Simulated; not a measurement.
C2H2ClFO2 (`O=COC(F)Cl`). Total charge 0; spin multiplicity 1.

| atom | x (Å) | y (Å) | z (Å) |
| --- | --- | --- | --- |
| O1 | 0.846 | -1.393 | -0.868 |
| C2 | 1.134 | -0.248 | -0.721 |
| O3 | 0.420 | 0.659 | -0.017 |
| C4 | -0.735 | 0.201 | 0.605 |
| F5 | -0.859 | 0.903 | 1.737 |
| Cl6 | -2.143 | 0.491 | -0.423 |
| H7 | 2.021 | 0.252 | -1.130 |
| H8 | -0.684 | -0.865 | 0.817 |

Q: List the harmonic frequencies (cm⁻¹, unscaled) at PBE0-D4/def2-TZVP. (Estimate.)

A: the program gave: 40, 208, 249, 387, 432, 517, 766, 846, 1031, 1045, 1165, 1187, 1332, 1367, 1402, 1853, 3086, 3157.

Q: Is this a minimum?

A: Yes, all 18 modes are real.

Q: Give the ideal-gas thermochemistry at 298.15 K and 1 bar (rigid rotor, harmonic oscillator; point group C1, symmetry number 1).

A: Zero-point energy 120.0 kJ/mol; H(298) − E = 137.8 kJ/mol; entropy 333.7 J/(mol·K), of which translation 167.8, rotation 114.6, vibration 51.3; G(298) − E = 38.3 kJ/mol. Modes under 100 cm⁻¹ are hindered rotations or soft bends, so the harmonic entropy is rough.

Q: Rotational constants (cm⁻¹)?

A: 0.1507, 0.0716, 0.05488.

Wall times of runs on this molecule (8 atoms): PBE0-D4/def2-TZVP relaxation, 73 s; PBE0-D4/def2-TZVP vibrational analysis, 90 s. They ran on 4 threads of Intel Xeon Platinum 8488C. The hosts were shared, so the times are rough. The program was a development build.
